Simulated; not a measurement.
Structure relaxation of CoO3

Theory: DFT PBE, scalar-relativistic, plane waves, PAW. Cutoff 420 eV, Γ-centred k mesh, Gaussian smearing, collinear spin, first started from parallel moments.

The start puts CoO3 on the A15 structure type (Pm-3n, No. 223), with Co in place of Si, O in place of Cr, at a guessed volume.

```
CELL_PARAMETERS angstrom
4.07599 0.00000 0.00000
0.00000 4.07599 0.00000
0.00000 0.00000 4.07599
ATOMIC_POSITIONS crystal
Co 0.00000 0.00000 0.00000
Co 0.50000 0.50000 0.50000
O 0.00000 0.50000 0.25000
O 0.00000 0.50000 0.75000
O 0.25000 0.00000 0.50000
O 0.75000 0.00000 0.50000
O 0.50000 0.75000 0.00000
O 0.50000 0.25000 0.00000
```

Cell and atoms relax at zero pressure; the relaxation can't lower the symmetry of the start. After a coarse first stage the cell is made exact in the group found at 0.06 Å.

The zero of energy is the elements' standard structures at the same level (O₂ as a molecule); no fitted shifts are applied.

(1) Describe the relaxed structure.

(2) What are its volume, energy, gap and moment?

Results:

(1) It keeps Pm-3n (No. 223). The result has the A15 structure. Conventional cell: a = 4.044 Å. Co has 12 O at 2.26 Å; O has 2 O at 2.02 Å, 4 Co at 2.26 Å and 8 O at 2.48 Å.

```
Co O
1.0
     4.04446    0.00000    0.00000
     0.00000    4.04446    0.00000
     0.00000    0.00000    4.04446
Co O
2 6
Direct
  0.00000 0.00000 0.00000
  0.50000 0.50000 0.50000
  0.00000 0.50000 0.25000
  0.00000 0.50000 0.75000
  0.25000 0.00000 0.50000
  0.75000 0.00000 0.50000
  0.50000 0.75000 0.00000
  0.50000 0.25000 0.00000
```

(2) The volume per atom is 8.27 Å³, the density is 5.37 g/cm³ and the energy over the elements is 0.61 eV/atom. The gap on the 10×10×10 mesh is 0 eV (a metal). The net moment per atom is 1.22 μB and the largest site moment is 2.87 μB.

The final run used a 10×10×10 mesh on its 8-atom cell and 0.10 eV smearing. The k mesh leaves about 4 meV/atom of noise in metals. A structure relaxed within its symmetry needn't be a true minimum. The steps took of the order of 110 core-seconds in all.

Cost: 3 runs of about 1.8 core-minutes in all, on Intel Xeon 6975P-C (Granite Rapids) (shared hosts).